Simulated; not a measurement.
Program: an electronic-structure code.

The input (input.yaml):

```yaml
crystal:
  periodic: [false, false, false]
  atoms:
    - { symbol: Si, position_ang: [0.843239, -0.037423, -0.133488] }
    - { symbol: Cl, position_ang: [1.736569, 0.093559, 1.723433] }
    - { symbol: H, position_ang: [1.889143, 0.127658, -1.173926] }
    - { symbol: H, position_ang: [-0.170464, 1.04039, -0.249947] }
    - { symbol: H, position_ang: [0.1973, -1.367116, -0.257415] }
    - { symbol: Si, position_ang: [-3.373211, 0.028988, 1.358842] }
    - { symbol: H, position_ang: [-3.330306, -0.831023, 0.144446] }
    - { symbol: H, position_ang: [-4.520078, -0.378221, 2.214316] }
    - { symbol: H, position_ang: [-3.535352, 1.450321, 0.949636] }
    - { symbol: H, position_ang: [-2.103241, -0.127132, 2.118402] }
basis:
  gaussian: { orbitals: "6-31G*" }
hamiltonian:
  xc: pbe0
neb:
  order_check: false
  images: 5
  f_tol: 0.05
  max_iterations: 8
  optimiser: fire
  climbing: true
  final_atoms:
    - { symbol: H, position_ang: [-0.68733818, -0.44438686, 3.14350448] }
    - { symbol: H, position_ang: [-3.1350514, 1.55836406, 0.44481015] }
    - { symbol: H, position_ang: [-2.36182783, -0.10489506, 2.00175824] }
    - { symbol: H, position_ang: [-3.51353306, -0.7955253, 0.00602521] }
    - { symbol: Si, position_ang: [-2.54123445, 0.19592219, 0.54541913] }
    - { symbol: H, position_ang: [0.09054807, -1.29067192, -0.43874685] }
    - { symbol: H, position_ang: [-0.69384548, 0.36781473, -2.02203821] }
    - { symbol: H, position_ang: [0.46448371, 1.06760966, -0.01135692] }
    - { symbol: Cl, position_ang: [0.50182158, -0.62810152, 3.60019146] }
    - { symbol: Si, position_ang: [-0.49042396, 0.07387101, -0.57526769] }
  initial_path: idpp
```

Command:

```bash
$ dft run input.yaml --threads 1 --pin off --max-ram 2048MiB --backend cpu --events-out ev --progress --plain --runs-dir out
```

Question: Does this input run?

Answer: The program refused the input.

```
Error: 6 input errors — fix all and re-run
  1. invalid value for `neb.final_atoms`: atom 0 is H but atom 0 of crystal.atoms is Si — the final endpoint must list the same atoms in the same order
  2. invalid value for `neb.final_atoms`: atom 1 is H but atom 1 of crystal.atoms is Cl — the final endpoint must list the same atoms in the same order
  3. invalid value for `neb.final_atoms`: atom 4 is Si but atom 4 of crystal.atoms is H — the final endpoint must list the same atoms in the same order
  4. invalid value for `neb.final_atoms`: atom 5 is H but atom 5 of crystal.atoms is Si — the final endpoint must list the same atoms in the same order
  5. invalid value for `neb.final_atoms`: atom 8 is Cl but atom 8 of crystal.atoms is H — the final endpoint must list the same atoms in the same order
  6. invalid value for `neb.final_atoms`: atom 9 is Si but atom 9 of crystal.atoms is H — the final endpoint must list the same atoms in the same order
```

Cost: the PBE0/6-31G* path search behind this (10 atoms in its input) lasted 0.03 s of wall time on one thread of Arm Neoverse V1. The host was shared with other jobs. The program was a development build.
